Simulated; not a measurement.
Fe2O3:
```
CELL_PARAMETERS angstrom
      2.34907     1.35624     4.39474
     -2.34907     1.35624     4.39474
      0.00000    -2.71247     4.39474
ATOMIC_POSITIONS crystal
  Fe 0.34535 0.34535 0.34535
  Fe 0.15465 0.15465 0.15465
  Fe 0.65465 0.65465 0.65465
  Fe 0.84535 0.84535 0.84535
  O  0.56400 0.93600 0.25000
  O  0.25000 0.56400 0.93600
  O  0.93600 0.25000 0.56400
  O  0.43600 0.06400 0.75000
  O  0.75000 0.43600 0.06400
  O  0.06400 0.75000 0.43600
```
The run is spin-polarised.

This structure was relaxed with PBEsol in a low-spin state and is much denser than ambient hematite.

Q: All from plane-wave PAW PBEsol, unless another level is named. Predict the magnetic order.

A: ferromagnetic.

Space group R-3c (corundum). The cell was relaxed with PBEsol under the symmetry of its start. The final state is a low-spin ferromagnet (4.0 μB per cell), chosen from 5 collinear starts, all with low-spin moments at this collapsed volume, compared on coarse meshes (ties went to the first, and starts can fall back to one state), not a proven ground state. Textbook magnetic order of ambient hematite: antiferromagnetic, with high-spin Fe³⁺. The volume lies 16 % below the measured one (room temperature; 300 K; as given in Stixrude, Lithgow-Bertelloni (2024), HeFESTo parameters 010123, as shipped in burnman 2.1.0). No Hubbard U is applied.

Potentials: the later of the program's two PAW sets.
